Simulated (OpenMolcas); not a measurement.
**One shape, several levels: BH (SMILES [BH])**

Aim: a comparison of 3 runs (PBE0/6-31G**, UPBE/6-31G**, CISD/6-31G**) of BH. 

Program for the calculation: OpenMolcas 26.06.

## Step 1: The molecule

BH: 2 atoms, total charge 0, spin state singlet. As SMILES, `[BH]`. The B1–H2 distance was set to 1.540 Å, away from the relaxed value.

Bond lengths: B1–H2 1.540 Å.

## Step 2: A single-point energy at PBE0/6-31G(d,p) (spherical functions) (run 1)

test.inp

```
* BH Kohn-Sham DFT
&gateway
baslib=$CurrDir
basisset
B.6-31Gss....
B1 0.000000 0.000000 -0.308100 angstrom
End of Basis
basisset
H.6-31Gss....
H2 0.000000 0.000000 1.232400 angstrom
End of Basis
&seward
gridinput
Grid=UltraFine
End of Grid
&scf
ksdft=PBE0
thresholds=1e-10 1e-07 1e-07 1e-05
prorbitals=1 1
```

The basis set 6-31G** is read from a file made from the Basis Set Exchange's data (not shown).

Run with:

```bash
export MOLCAS_MEM=1860
pymolcas test.inp > test.log
```

Log:

```text
--- Start Module: gateway ---
[...]
--- Stop Module: gateway /rc=_RC_ALL_IS_WELL_ ---
--- Start Module: seward ---
[...]
      Basis functions           19
--- Stop Module: seward /rc=_RC_ALL_IS_WELL_ ---
--- Start Module: scf ---
[...]
       Convergence after   8 Iterations
[...]
::    Total KS-DFT energy                             -25.2195741361
[...]
      Total spin, S                                     0.0000000000
[...]
      Total electronic charge=    6.000000
      Total            charge=   -0.000000
[...]
      Dipole Moment (debye):
      Origin of the operator (angstrom)=    0.0000    0.0000   -0.1789
                   X=  1.1132E-15               Y=  5.8618E-17               Z=  3.9535E-01           Total=  3.9535E-01
      Quadrupole Moment (debye*angstrom):
[...]
--- Stop Module: scf /rc=_RC_ALL_IS_WELL_ ---
[...]
```

Run time: 2.6 s. Hardware: 1 thread of Arm Neoverse V1, shared host; peak memory 0.37 GiB.

## Step 3: A single-point energy at UPBE/6-31G(d,p) (spherical functions) (run 2)

test.input

```
* BH Kohn-Sham DFT
>>> EXPORT MOLCAS_PRINT=2

&GATEWAY
 BASLIB=$CurrDir
 BASISSET
 B.6-31Gss....
 B1 0.000000 0.000000 -0.308100 angstrom
 End of Basis
 BASISSET
 H.6-31Gss....
 H2 0.000000 0.000000 1.232400 angstrom
 End of Basis

&SEWARD
 GRIDINPUT
 Grid=UltraFine
 End of Grid

&SCF
 UHF
 KSDFT=PBE
 THRESHOLDS=1e-10 1e-07 1e-07 1e-05
 SCRAMBLE=0.25
 PRORBITALS=1 1
```

The basis set 6-31G** is read from a file made from the Basis Set Exchange's data (not shown).

Run with:

```bash
export MOLCAS_MEM=1860
pymolcas test.input > test.log
```

Log:

```text
--- Start Module: gateway ---
[...]
--- Stop Module: gateway /rc=_RC_ALL_IS_WELL_ ---
--- Start Module: seward ---
[...]
      Basis functions           19
--- Stop Module: seward /rc=_RC_ALL_IS_WELL_ ---
--- Start Module: scf ---
[...]
       Convergence after  21 Iterations
[...]
::    Total KS-DFT energy                             -25.2131763665
[...]
      Total spin, S                                     0.0000000000
[...]
      Total electronic charge=    6.000000
      Total            charge=   -0.000000
[...]
      Dipole Moment (debye):
      Origin of the operator (angstrom)=    0.0000    0.0000   -0.1789
                   X= -2.9410E-07               Y=  1.2182E-07               Z=  3.5696E-01           Total=  3.5696E-01
      Quadrupole Moment (debye*angstrom):
[...]
--- Stop Module: scf /rc=_RC_ALL_IS_WELL_ ---
[...]
```

Run time: 5.7 s. Hardware: 1 thread of Arm Neoverse V1, shared host; peak memory 0.37 GiB.

## Step 4: The energy at CISD/6-31G(d,p) (spherical functions) (run 3)

test.inp

```
* BH CISD
>>> EXPORT MOLCAS_PRINT=2

&GATEWAY
 BasLib
 $CurrDir
 BasisSet
 B.6-31Gss....
 B1 0.000000 0.000000 -0.308100 angstrom
 End of Basis
 BasisSet
 H.6-31Gss....
 H2 0.000000 0.000000 1.232400 angstrom
 End of Basis

&SEWARD

&SCF
 Thresholds
 1e-10 1e-07 1e-07 1e-05
 PrOrbitals
 1 1

&MOTRA
 Frozen
 1

&GUGA
 Electrons
 4
 Spin
 1
 Inactive
 2
 Active
 0
 CIAll
 1

&CPF
 SDCI
```

The basis set 6-31G** is read from a file made from the Basis Set Exchange's data (not shown).

Run with:

```bash
export MOLCAS_MEM=1860
pymolcas test.inp > test.log
```

Log:

```text
--- Start Module: gateway ---
[...]
--- Stop Module: gateway /rc=_RC_ALL_IS_WELL_ ---
[...]
      Basis functions           19
[...]
       Convergence after   8 Iterations
[...]
::    Total SCF energy                                -25.0956651468
[...]
      Total spin, S                                     0.0000000000
[...]
      *** WARNING: Default frozen orbitals is overwritten by user input.
      *** Default values:   1
[...]
--- Start Module: guga ---
[...]
--- Stop Module: guga /rc=_RC_ALL_IS_WELL_ ---
--- Start Module: cpf ---
[...]
      Active orbitals                            0       0
[...]
      Spin quantum number                      0.0
[...]
     FINAL CI ENERGY           -25.18157302
     FINAL CORRELATION ENERGY   -0.08590788  REFERENCE ENERGY     -25.09566515
[...]
     REL. CI ENERGY            -25.18157302
[...]
      Total electronic charge=    6.000000
      Total            charge=    0.000000
[...]
      Dipole Moment (debye):
      Origin of the operator (angstrom)=    0.0000    0.0000   -0.1789
                   X=  1.1867E-15               Y=  1.4876E-16               Z=  2.1087E-01           Total=  2.1087E-01
      Quadrupole Moment (debye*angstrom):
[...]
--- Stop Module: cpf /rc=_RC_ALL_IS_WELL_ ---
[...]
```

Run time: 1.7 s. Hardware: 1 thread of Arm Neoverse V1, shared host; peak memory 0.37 GiB.

## Step 5: All runs side by side

```
run                               level  scramble  integration grid  frozen core orbitals  energy (Eh)  dipole moment (D) of the reference  HOMO energy (eV)  LUMO energy (eV)  wall time
  1  PBE0/6-31G** (spherical functions)         –         UltraFine                     –   -25.219574                                0.40             -6.63             -2.09      2.6 s
  2  UPBE/6-31G** (spherical functions)      0.25         UltraFine                     –   -25.213176                                0.36             -5.46             -3.24      5.7 s
  3  CISD/6-31G** (spherical functions)         –                 –                     1   -25.181573                                0.46             -9.36              1.95      1.7 s
```

## Step 6: Outcome

| quantity | value |
| --- | --- |
| run 3: total energy | -25.18157 Eh |
| run 3: dipole moment (mean-field density) | 0.46 D |
| run 3: HOMO energy (Hartree–Fock orbitals) | -9.36 eV |
| run 3: LUMO energy (Hartree–Fock orbitals) | 1.95 eV |
| run 3: HOMO–LUMO gap (Hartree–Fock orbitals) | 11.31 eV |
| run 3: correlation energy (1 core orbital frozen) | -85.9 mEh |

In words: Totals of different functionals can't be ranked against each other. All runs together took 10 s, the longest 5.7 s.
